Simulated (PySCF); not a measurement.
**Vertical excitation energies**

Species: 1,3-dithiolane, C3H6S2.
Numbering: `[CH2:1]1[CH2:2][S:3][CH2:4][S:5]1` (hydrogens: H6, H7 on C1; H8, H9 on C2; H10, H11 on C4)

Geometry (PBE0-D3(BJ)/def2-SVP, Å), atoms numbered from 1 in this order:
```
atom  x, y, z in Å
C1    -0.7188    0.8302   -0.4509
C2    -1.0901   -0.3857    0.3722
S3     0.2347   -1.6109    0.1646
C4     1.6107   -0.4099    0.0813
S5     0.9704    1.2939    0.0177
H6    -0.7811    0.6134   -1.5287
H7    -1.3631    1.6940   -0.2238
H8    -1.2107   -0.1199    1.4336
H9    -2.0195   -0.8566    0.0145
H10    2.2064   -0.6455   -0.8131
H11    2.2529   -0.4870    0.9707
```

Method: PySCF 2.14.0, density-fitted response routines, TDDFT PBE0/def2-SVPD, vertical, gas phase, core orbitals frozen in the response.

```tsv
state	E (eV)	E (hartree)	f	main configurations (H = HOMO, L = LUMO)
S1	4.78	0.1755	0.0015	H→L (95%)
S2	5.09	0.1870	0.0006	H-1→L (92%)
S3	5.89	0.2166	0.032	H→L+1 (96%)
S4	6.15	0.2261	0.0053	H-1→L+1 (46%), H→L+2 (32%), H→L+3 (16%)
S5	6.26	0.2299	0.0021	H→L+2 (53%), H→L+3 (33%)
S6	6.37	0.2340	0.0043	H-1→L+1 (42%), H→L+3 (39%), H→L+2 (10%)
S7	6.52	0.2396	0.016	H→L+4 (64%), H-1→L+2 (24%)
S8	6.55	0.2407	0.012	H-1→L+2 (63%), H→L+4 (23%)
S9	6.60	0.2427	0.0046	H→L+5 (50%), H-1→L+3 (38%)
S10	6.78	0.2491	0.017	H→L+6 (67%), H-1→L+3 (10%), H-1→L+4 (10%)
```

Triplets (Tamm–Dancoff): T1 4.36 eV, H→L (90%); T2 4.62 eV, H-1→L (85%); T3 5.63 eV, H→L+1 (59%); T4 5.74 eV, H→L+2 (30%), H→L+1 (20%), H→L+3 (17%).

The lowest singlet lies at 4.78 eV (260 nm, ultraviolet) and is very weak; its leading configuration is HOMO→LUMO (95%). The most intense listed level is S3 at 5.89 eV (210 nm, f = 0.032), 1.12 eV above S1. Löwdin shares by element: HOMO sulfur 68%, carbon 16% or more (atoms not listed hold the other 16%); LUMO sulfur 67%, carbon 18% or more (atoms not listed hold the other 15%). Orbital energies (eV): HOMO-3 -9.89, HOMO-2 -8.80, HOMO-1 -6.84, HOMO -6.50, LUMO -0.23, LUMO+1 0.56, LUMO+2 0.87. The oscillator strengths of these states sum to 0.095; summed over the whole spectrum of an exact calculation they would give the number of electrons, 56 (Thomas–Reiche–Kuhn). The listed states span 2.00 eV, and the widest gap between neighbours is 0.81 eV (S2 to S3). The vertical ionisation energy (ΔSCF) is 8.50 eV, 1.72 eV above S10. Singlets were solved by full linear response, triplets in the Tamm–Dancoff approximation.

One conformer stands for the species.

Run time: the TDDFT PBE0/def2-SVPD run behind this (11 atoms in its input) took 42 s on one thread of Arm Neoverse V2, with a peak memory of 0.71 GiB. The host was shared with other jobs.
